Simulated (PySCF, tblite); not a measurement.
# C2H6S2: changes of charge, electronic excitations, EPR parameters, part 4 of 4

tblite 0.8.0 and PySCF 2.14.0. Atoms count from 0. The steps go on from the part before.

## 29. Single point (C₂H₆S₂): BLYP-D3(BJ)/ma-def2-TZVP

Geometry: PBE0-D3(BJ)/ma-def2-SVP, that of another charge or spin state.

Job settings and geometry (Å):

```
{"job": {"kind": "sp", "xc": "BLYP", "basis": "ma-def2-TZVP", "d3": "d3bj", "grid": 2}, "charge": 0, "multiplicity": 1}
S      1.829258    -0.718667     0.954711
C      0.486736    -0.599130    -0.210334
C     -0.479267     0.602588     0.168622
S     -1.822691     0.720856    -0.995577
H      2.633126     0.232993     0.416226
H     -0.061841    -1.549370    -0.149924
H      0.868056    -0.463405    -1.230769
H     -0.859822     0.467712     1.189436
H      0.069304     1.552766     0.107008
H     -2.627581    -0.227817    -0.453389
```

What it wrote:

```text
coarse grid: 9144 points
cycle   1  E = -876.1811355102  dE =  1.558e-01  |g| = 3.721e-01  |ddm| = 2.260e+00
cycle   2  E = -876.1275862802  dE =  5.355e-02  |g| = 5.775e-01  |ddm| = 1.148e+00
cycle   3  E = -876.2194668952  dE = -9.188e-02  |g| = 1.062e-01  |ddm| = 6.732e-01
cycle   4  E = -876.2223090685  dE = -2.842e-03  |g| = 4.647e-02  |ddm| = 1.703e-01
cycle   5  E = -876.2227925925  dE = -4.835e-04  |g| = 7.105e-03  |ddm| = 5.417e-02
cycle   6  E = -876.2228039711  dE = -1.138e-05  |g| = 2.119e-03  |ddm| = 1.322e-02
cycle   7  E = -876.2228053285  dE = -1.357e-06  |g| = 3.488e-04  |ddm| = 4.273e-03
final grid: 78144 points
cycle   8  E = -876.2163191090  dE = -3.465e-05  |g| = 6.733e-03  |ddm| = 4.876e-02
cycle   9  E = -876.2162951764  dE =  2.393e-05  |g| = 1.160e-02  |ddm| = 1.232e-02
cycle  10  E = -876.2163279530  dE = -3.278e-05  |g| = 1.502e-03  |ddm| = 9.738e-03
cycle  11  E = -876.2163286401  dE = -6.871e-07  |g| = 2.830e-04  |ddm| = 2.019e-03
cycle  12  E = -876.2163286638  dE = -2.370e-08  |g| = 6.268e-05  |ddm| = 5.762e-04
cycle  13  E = -876.2163286649  dE = -1.130e-09  |g| = 1.742e-05  |ddm| = 1.632e-04
converged SCF energy = -876.2163286649
```

Wall time 13 s (1 thread of Intel Xeon Platinum 8375C at 2.90GHz, shared host).

## 30. Single point (C₂H₆S₂+ (doublet), SCC[SH+]): BLYP-D3(BJ)/ma-def2-TZVP

Geometry: PBE0-D3(BJ)/ma-def2-SVP.

The job, as its differences from that of step 29:

```diff
@@ -1,2 +1,2 @@
-{"job": {"kind": "sp", "xc": "BLYP", "basis": "ma-def2-TZVP", "d3": "d3bj", "grid": 2}, "charge": 0, "multiplicity": 1}
+{"job": {"kind": "sp", "xc": "BLYP", "basis": "ma-def2-TZVP", "d3": "d3bj", "grid": 2}, "charge": 1, "multiplicity": 2}
 S      1.829258    -0.718667     0.954711
```

What it wrote:

```text
final grid: 78144 points
cycle   1  E = -875.8893840484  dE =  9.729e-04  |g| = 2.228e-01  |ddm| = 5.394e-01
cycle   2  E = -875.8722602430  dE =  1.712e-02  |g| = 2.886e-01  |ddm| = 5.429e-01
cycle   3  E = -875.9052191785  dE = -3.296e-02  |g| = 1.060e-01  |ddm| = 3.516e-01
cycle   4  E = -875.8923376781  dE =  1.288e-02  |g| = 1.492e-01  |ddm| = 3.926e-01
cycle   5  E = -875.9148749566  dE = -2.254e-02  |g| = 8.265e-03  |ddm| = 2.628e-01
cycle   6  E = -875.9149172709  dE = -4.231e-05  |g| = 3.254e-03  |ddm| = 1.303e-02
cycle   7  E = -875.9149236963  dE = -6.425e-06  |g| = 1.032e-03  |ddm| = 5.131e-03
cycle   8  E = -875.9149246652  dE = -9.690e-07  |g| = 2.400e-04  |ddm| = 1.439e-03
cycle   9  E = -875.9149247063  dE = -4.105e-08  |g| = 1.058e-04  |ddm| = 3.107e-04
cycle  10  E = -875.9149247134  dE = -7.086e-09  |g| = 3.888e-05  |ddm| = 1.142e-04
converged SCF energy = -875.9149247134
```

Run time: 16 s. Hardware: 1 thread of Intel Xeon Platinum 8375C at 2.90GHz, shared host.

## 31. Single point (C₂H₆S₂): BLYP-D3(BJ)/ma-def2-TZVP in dichloromethane

Geometry: PBE0-D3(BJ)/ma-def2-SVP.

Job settings and geometry (Å):

```
{"job": {"kind": "sp", "xc": "BLYP", "basis": "ma-def2-TZVP", "d3": "d3bj", "grid": 2, "solvent": "dichloromethane"}, "charge": 0, "multiplicity": 1}
S      1.872053    -0.978244     0.708797
C      0.378746    -0.609151    -0.265117
C     -0.374729     0.610453     0.232010
S     -1.868552     0.979088    -0.741311
H      2.580948     0.110027     0.337827
H     -0.242439    -1.513254    -0.171039
H      0.637367    -0.507177    -1.329224
H     -0.632929     0.508828     1.296250
H      0.246365     1.514577     0.137457
H     -2.579599    -0.105770    -0.364548
```

What it wrote:

```text
final grid: 78144 points
cycle   1  E = -876.2278670094  dE = -5.577e-04  |g| = 3.032e-02  |ddm| = 6.571e-01
cycle   2  E = -876.2274195847  dE =  4.474e-04  |g| = 5.257e-02  |ddm| = 1.150e-01
cycle   3  E = -876.2281557293  dE = -7.361e-04  |g| = 7.394e-03  |ddm| = 5.984e-02
cycle   4  E = -876.2281707265  dE = -1.500e-05  |g| = 1.619e-03  |ddm| = 1.618e-02
cycle   5  E = -876.2281714046  dE = -6.781e-07  |g| = 3.383e-04  |ddm| = 1.825e-03
cycle   6  E = -876.2281714330  dE = -2.841e-08  |g| = 4.967e-05  |ddm| = 4.708e-04
cycle   7  E = -876.2281714336  dE = -6.787e-10  |g| = 1.208e-05  |ddm| = 8.950e-05
converged SCF energy = -876.2281714336
```

It took 6.3 s on 1 thread of Intel Xeon Platinum 8375C at 2.90GHz, shared host.

## 32. Single point (C₂H₆S₂+ (doublet), SCC[SH+]): BLYP-D3(BJ)/ma-def2-TZVP in dichloromethane

Geometry: PBE0-D3(BJ)/ma-def2-SVP.

Job settings and geometry (Å):

```
{"job": {"kind": "sp", "xc": "BLYP", "basis": "ma-def2-TZVP", "d3": "d3bj", "grid": 2, "solvent": "dichloromethane"}, "charge": 1, "multiplicity": 2}
S      1.829258    -0.718667     0.954711
C      0.486736    -0.599130    -0.210334
C     -0.479267     0.602588     0.168622
S     -1.822691     0.720856    -0.995577
H      2.633126     0.232993     0.416226
H     -0.061841    -1.549370    -0.149924
H      0.868056    -0.463405    -1.230769
H     -0.859822     0.467712     1.189436
H      0.069304     1.552766     0.107008
H     -2.627581    -0.227817    -0.453389
```

What it wrote:

```text
final grid: 78144 points
cycle   1  E = -875.9986281931  dE = -3.985e-04  |g| = 3.535e-02  |ddm| = 2.668e-01
cycle   2  E = -875.9965859968  dE =  2.042e-03  |g| = 7.215e-02  |ddm| = 8.518e-02
cycle   3  E = -875.9993669600  dE = -2.781e-03  |g| = 6.770e-03  |ddm| = 5.130e-02
cycle   4  E = -875.9991904943  dE =  1.765e-04  |g| = 1.514e-02  |ddm| = 3.380e-02
cycle   5  E = -875.9993967514  dE = -2.063e-04  |g| = 1.310e-03  |ddm| = 2.856e-02
cycle   6  E = -875.9993980790  dE = -1.328e-06  |g| = 1.780e-04  |ddm| = 2.005e-03
cycle   7  E = -875.9993980945  dE = -1.547e-08  |g| = 4.035e-05  |ddm| = 2.385e-04
cycle   8  E = -875.9993980954  dE = -9.595e-10  |g| = 9.550e-06  |ddm| = 4.820e-05
converged SCF energy = -875.9993980954
```

Wall time 9.3 s (1 thread of Intel Xeon Platinum 8375C at 2.90GHz, shared host).

## 33. Single point (C2H6S2− (doublet)): BLYP-D3(BJ)/ma-def2-TZVP

Geometry: PBE0-D3(BJ)/ma-def2-SVP, that of another charge or spin state.

Job settings and geometry (Å):

```
{"job": {"kind": "sp", "xc": "BLYP", "basis": "ma-def2-TZVP", "d3": "d3bj", "grid": 2}, "charge": -1, "multiplicity": 2}
S      1.872053    -0.978244     0.708797
C      0.378746    -0.609151    -0.265117
C     -0.374729     0.610453     0.232010
S     -1.868552     0.979088    -0.741311
H      2.580948     0.110027     0.337827
H     -0.242439    -1.513254    -0.171039
H      0.637367    -0.507177    -1.329224
H     -0.632929     0.508828     1.296250
H      0.246365     1.514577     0.137457
H     -2.579599    -0.105770    -0.364548
```

What it wrote:

```text
final grid: 78144 points
cycle   1  E = -876.1830471415  dE =  4.142e-03  |g| = 1.655e-01  |ddm| = 1.960e+01
cycle   2  E = -876.1396832673  dE =  4.336e-02  |g| = 3.245e-01  |ddm| = 1.046e+01
cycle   3  E = -876.2005342157  dE = -6.085e-02  |g| = 4.469e-02  |ddm| = 6.892e+00
cycle   4  E = -876.2016188570  dE = -1.085e-03  |g| = 1.020e-02  |ddm| = 1.445e+00
cycle   5  E = -876.2016638183  dE = -4.496e-05  |g| = 4.537e-03  |ddm| = 1.442e+00
cycle   6  E = -876.2016779002  dE = -1.408e-05  |g| = 2.832e-03  |ddm| = 1.456e+00
cycle   7  E = -876.2016874235  dE = -9.523e-06  |g| = 7.900e-04  |ddm| = 6.707e-01
cycle   8  E = -876.2016880371  dE = -6.137e-07  |g| = 9.683e-05  |ddm| = 1.037e-01
cycle   9  E = -876.2016880635  dE = -2.641e-08  |g| = 8.821e-05  |ddm| = 3.314e-02
cycle  10  E = -876.2016880698  dE = -6.296e-09  |g| = 3.743e-05  |ddm| = 7.577e-03
converged SCF energy = -876.2016880698
```

It took 17 s on 1 thread of Intel Xeon Platinum 8375C at 2.90GHz, shared host.

## 34. Changes of charge: BLYP-D3(BJ)/ma-def2-TZVP

This step combines the energies above: geometries from PBE0-D3(BJ)/ma-def2-SVP, zero-point and thermal terms from PBE0-D3(BJ)/ma-def2-SVP.

The job, as its differences from that of step 33:

```diff
@@ -1,2 +1,2 @@
-{"job": {"kind": "sp", "xc": "BLYP", "basis": "ma-def2-TZVP", "d3": "d3bj", "grid": 2}, "charge": -1, "multiplicity": 2}
+{"job": {"kind": "rx", "dirs": [1, -1], "geom": {"xc": "PBE0", "basis": "ma-def2-SVP", "d3": "d3bj", "grid": 1}, "hess": 1, "level": {"xc": "BLYP", "basis": "ma-def2-TZVP", "d3": "d3bj", "solvents": ["dichloromethane"]}}, "charge": 0, "multiplicity": 1}
 S      1.872053    -0.978244     0.708797
```

Output (the driver's rows laid out field by field):

```text
ionisation and electron attachment, BLYP-D3(BJ)/ma-def2-TZVP // PBE0-D3(BJ)/ma-def2-SVP

row 1
  change                  oxidation
  charge                  1
  multiplicity            2
  vertical_ev             8.3892
  vertical_s2             0.752
  formula                 C2H6S2
  smiles                  SCC[SH+]
  kept                    yes
  pieces                  1
  point_group             Ci
  adiabatic_electronic_ev 8.3342
  adiabatic_ev            8.3247
  free_energy_ev          8.3081
  s2                      0.752
  bonds_moved             1 2 1.517 1.588; 0 1 1.821 1.782; 2 3 1.821 1.782; 0 4 1.351 1.357
  spin_on                 3 S 0.468; 0 S 0.468
  charge_moved            0 S 0.396; 3 S 0.396
  vertical_back_ev        8.2016
  relaxation_parent_ev    0.1326
  relaxation_ion_ev       0.055
  reorganisation_ev       0.1876
  solution                solvent dichloromethane, absolute_potential_v 6.1991, solvation_parent_kj -18.3, solvation_ion_kj -221.78

row 2
  change                  reduction
  charge                  -1
  multiplicity            2
  vertical_ev             -0.531
  vertical_s2             0.75
```

It took 2.2 min on 1 thread of Intel Xeon Platinum 8375C at 2.90GHz, shared host.

Energy taken up on oxidation, or given off on reduction (eV; adiabatic with zero-point energy):

```tsv
change	product	vertical	adiabatic	free energy	reorganisation	⟨S²⟩
oxidation (multiplicity 2)	SCC[SH+]	8.39	8.32	8.31	0.19	0.75
reduction (multiplicity 2)	–	-0.53	–	–	–	–
```

On oxidation to multiplicity 2 charge changes most on S0 (+0.40 e), S3 (+0.40 e); the spin sits on S3 (0.47), S0 (0.47); the bond C1–C2 goes from 1.517 to 1.588 Å; the absolute potential is 6.20 V in dichloromethane.

## 35. Outcome

What follows sums up all 4 parts.

```
                                     quantity                                                      value
    strongest single infrared mode (GFN2-xTB)                                      2439 cm⁻¹, 231 km/mol
                 zero-point energy (GFN2-xTB)                                              45.0 kcal/mol
                                  point group                                                         Ci
         rotational constants (main isotopes)                                      24.94, 1.48, 1.45 GHz
        surface potential, least and greatest                                         -0.85 V and 1.35 V
ionisation energy (wB97X-D3(BJ)/ma-def2-TZVP)                        vertical 9.51 eV, adiabatic 9.32 eV
electron affinity (wB97X-D3(BJ)/ma-def2-TZVP)  vertical -0.91 eV (unbound: the value hangs on the basis)
             lowest singlet (B3LYP/def2-SVPD)                                5.30 eV (234 nm), f = 0.000
     brightest single state of those computed                                state 3, 5.91 eV, f = 0.072
 ionisation energy (BLYP-D3(BJ)/ma-def2-TZVP)                        vertical 8.39 eV, adiabatic 8.32 eV
 electron affinity (BLYP-D3(BJ)/ma-def2-TZVP)  vertical -0.53 eV (unbound: the value hangs on the basis)
                                         runs                         1 failed, 0 ended on unsound input
```

What this shows: All 24 modes are real, so the xTB geometry is a minimum. GFN2-xTB is a fitted tight-binding method: band positions and strengths are rough. Its intensities can rank the bands wrongly. Over 3 steps the energy fell by 0.033 eV; of the close pairs, S0–H4 changed most, 1.331 to 1.351 Å (PBE0/ma-def2-SVP). At wB97X-D3(BJ)/ma-def2-TZVP, relaxation with the zero-point term after oxidation moves the energy taken up from 9.51 eV (vertical) to 9.32 eV (adiabatic, with zero-point energy). The lowest singlet, at 5.30 eV, is HOMO→LUMO 0.87, HOMO−1→LUMO+2 0.10 and is dark; of the 6 states computed, the strongest absorption comes from state 3 at 5.91 eV.
